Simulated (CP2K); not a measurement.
**SO3 (sulfur trioxide): PM3**

What is the energy change on altering one bond length of SO3 (sulfur trioxide) at PM3? 

The results are computed with CP2K 2026.2.

9 further runs of the same task are left out: 6 that didn't finish, 3 set aside as unsound or not needed.

### Step 1. Starting point

SO3: 4 atoms, total charge 0, spin state singlet. As SMILES, `O=S(=O)=O`. The coordinates come from a PBE0-D4/def2-TZVP relaxation.

Bond lengths: O1–S2 1.419 Å, S2–O3 1.419 Å, S2–O4 1.419 Å. Angles: O1–S2–O3 120.0°, O1–S2–O4 120.0°, O3–S2–O4 120.0°.

### Step 2. A single-point energy at PM3

Contents of job.inp:

```
&GLOBAL
 PROJECT_NAME job
 RUN_TYPE ENERGY
 PRINT_LEVEL MEDIUM
&END

&FORCE_EVAL
 METHOD QUICKSTEP
 &DFT
  &QS
   METHOD PM3
   EPS_DEFAULT 1.0E-10
   &SE
    &COULOMB
     CUTOFF [angstrom] 50
     RC_RANGE [angstrom] 0
    &END
    &EXCHANGE
     CUTOFF [angstrom] 50
     RC_RANGE [angstrom] 0
    &END
   &END
  &END
  &POISSON
   PERIODIC NONE
   POISSON_SOLVER ANALYTIC
  &END
  &SCF
   SCF_GUESS ATOMIC
   EPS_SCF 1.0E-07
   MAX_SCF 150
   ADDED_MOS 8
   &DIAGONALIZATION
    ALGORITHM STANDARD
   &END
   &MIXING
    METHOD DIRECT_P_MIXING
    ALPHA 0.4
   &END
  &END
  &PRINT
   &MOMENTS
    PERIODIC F
    REFERENCE COM
    MAX_MOMENT 1
   &END
   &MO ON
    ENERGIES T
    OCCUPATION_NUMBERS T
    NDIGITS 6
    &EACH
     QS_SCF 0
    &END
    ADD_LAST NUMERIC
   &END
   &HIRSHFELD OFF
   &END
  &END
 &END
 &SUBSYS
  &CELL
   ABC 12.4 11.7 11.5
   PERIODIC NONE
  &END
  &COORD
   O     -1.121570    -0.684610     0.536720
   S      0.000010    -0.000030    -0.000040
   O      1.308940    -0.327680     0.440460
   O     -0.187380     1.012320    -0.977150
  &END
  &TOPOLOGY
   &CENTER_COORDINATES
   &END
  &END
 &END
&END
```

Run with:

```sh
$ OMP_NUM_THREADS=1 cp2k.psmp job.inp > job.out
```

Output, cut to the lines that bear on the results:

```text
CP2K| version string:                                       CP2K version 2026.2
[...]
 GLOBAL| Method name                                                        CP2K
[...]
 GLOBAL| Run type                                                         ENERGY
[...]
 *** WARNING in qs_environment.F:2210 :: More added MOs requested than     ***
 *** available. The full set of unoccupied MOs will be used. Use           ***
 *** 'ADDED_MOS -1' to always use all available MOs and to get rid of this ***
[...]
                             - Atoms:                                          4
[...]
                             - Spherical basis functions:                     16
[...]
 Number of electrons:                                                         24
[...]
     1 P_Mix/Diag. 0.40E+00    0.0     0.76777258       -35.1569988127 -3.52E+01
[...]
    15 DIIS/Diag.  0.47E-07    0.0     0.00000002       -39.1963924757 -9.88E-13
  *** SCF run converged in    15 steps ***
  Core-core repulsion energy [eV]:                           1443.54219178295580
  Core Hamiltonian energy [eV]:                             -1782.56316770035914
  Two-electron integral energy [eV]:                        -1455.13421106419196
  Electronic energy [eV]:                                   -2510.13027323245524
  Total energy [eV]:                                        -1066.58808144949944
  Atomic reference energy [eV]:                              1062.10790273265957
  Heat of formation [kcal/mol]:                              -103.31538378079819
[...]
 SE_DIPOLE| Moment [Debye]         -0.00016680       0.00044587       0.00057149
 SE_DIPOLE| Derivative [a.u.]       0.00000000       0.00000000       0.00000000
 ENERGY| Total FORCE_EVAL ( QS ) energy [hartree]            -39.196392475736445
[...]
```

It took 0.28 s on 1 thread of Arm Neoverse V1, shared host.

### Step 3. The distorted shape

Contents of molecule.inp:

```
&GLOBAL
 PROJECT_NAME molecule
 RUN_TYPE ENERGY
 PRINT_LEVEL MEDIUM
&END

&FORCE_EVAL
 METHOD QUICKSTEP
 &DFT
  CHARGE 0
  MULTIPLICITY 1
  ! Quickstep
  &QS
   METHOD PM3
   EPS_DEFAULT 1.0E-10
   &SE
    &COULOMB
     CUTOFF [angstrom] 50
     RC_RANGE [angstrom] 0
    &END
    &EXCHANGE
     CUTOFF [angstrom] 50
     RC_RANGE [angstrom] 0
    &END
   &END
  &END
  &POISSON
   PERIODIC NONE
   POISSON_SOLVER ANALYTIC
  &END
  ! SCF settings
  &SCF
   SCF_GUESS ATOMIC
   EPS_SCF 1.0E-07
   MAX_SCF 150
   ADDED_MOS 8
   &DIAGONALIZATION
    ALGORITHM STANDARD
   &END
   &MIXING
    METHOD DIRECT_P_MIXING
    ALPHA 0.4
   &END
  &END
  &PRINT
   &MOMENTS
    PERIODIC F
    REFERENCE COM
    MAX_MOMENT 1
   &END
   &MO ON
    ENERGIES T
    OCCUPATION_NUMBERS T
    NDIGITS 6
    &EACH
     QS_SCF 0
    &END
    ADD_LAST NUMERIC
   &END
   &HIRSHFELD OFF
   &END
  &END
 &END
 ! structure
 &SUBSYS
  &CELL
   ABC [angstrom] 13.8 12.5 12.2
   PERIODIC NONE
  &END
  &COORD
   O     -2.467478    -1.506113     1.180838
   S      0.000010    -0.000030    -0.000040
   O      1.308940    -0.327680     0.440460
   O     -0.187380     1.012320    -0.977150
  &END
  &TOPOLOGY
   &CENTER_COORDINATES
   &END
  &END
 &END
&END
```

Run with:

```sh
$ OMP_NUM_THREADS=1 cp2k.psmp -i molecule.inp -o molecule.out
```

Output, cut to the lines that bear on the results:

```text
CP2K| version string:                                       CP2K version 2026.2
[...]
 GLOBAL| Method name                                                        CP2K
[...]
 GLOBAL| Run type                                                         ENERGY
[...]
 *** WARNING in qs_environment.F:2210 :: More added MOs requested than     ***
 *** available. The full set of unoccupied MOs will be used. Use           ***
 *** 'ADDED_MOS -1' to always use all available MOs and to get rid of this ***
[...]
                             - Atoms:                                          4
[...]
                             - Spherical basis functions:                     16
[...]
 Number of electrons:                                                         24
[...]
     1 P_Mix/Diag. 0.40E+00    0.0     0.82270931       -35.4708226762 -3.55E+01
[...]
    19 DIIS/Diag.  0.54E-07    0.0     0.00000007       -38.9405903786 -4.97E-14
  *** SCF run converged in    19 steps ***
  Core-core repulsion energy [eV]:                           1169.88110385298069
  Core Hamiltonian energy [eV]:                             -1736.21027896170426
  Two-electron integral energy [eV]:                         -986.59635456817682
  Electronic energy [eV]:                                   -2229.50845624579279
  Total energy [eV]:                                        -1059.62735239281187
  Atomic reference energy [eV]:                              1062.10790273265957
  Heat of formation [kcal/mol]:                                57.20285429366085
[...]
 SE_DIPOLE| Moment [Debye]          1.63751075       0.99976947      -0.78344046
 SE_DIPOLE| Derivative [a.u.]       0.00000000       0.00000000       0.00000000
 ENERGY| Total FORCE_EVAL ( QS ) energy [hartree]            -38.940590378592816
[...]
```

Wall time 0.3 s (1 thread of Arm Neoverse V1, shared host).

### Step 4. Summary of results

Level: PM3.

| quantity | value |
| --- | --- |
| first shape: total energy | -39.19639 Eh |
| first shape: dipole moment | 0.00 D |
| first shape: HOMO energy | -12.83 eV |
| first shape: LUMO energy | -0.51 eV |
| first shape: HOMO–LUMO gap | 12.31 eV |
| first shape: heat of formation | -103.3 kcal/mol |
| distorted shape: total energy | -38.94059 Eh |
| distorted shape: dipole moment | 2.07 D |
| distorted shape: HOMO energy | -10.22 eV |
| distorted shape: LUMO energy | -3.05 eV |
| distorted shape: HOMO–LUMO gap | 7.16 eV |
| distorted shape: heat of formation | 57.2 kcal/mol |
| energy change with the O1–S2 bond stretched from 1.419 to 3.123 Å | 6.961 eV |

**Reading.** One bond (distorted shape) is far stretched, which a spin-restricted single reference describes badly. With the O1–S2 bond stretched from 1.419 to 3.123 Å the energy rises by 6.96 eV (161 kcal/mol). The first shape isn't relaxed at this level, so the change isn't measured from a minimum. A restricted reference can't describe the breaking bond well at this length.
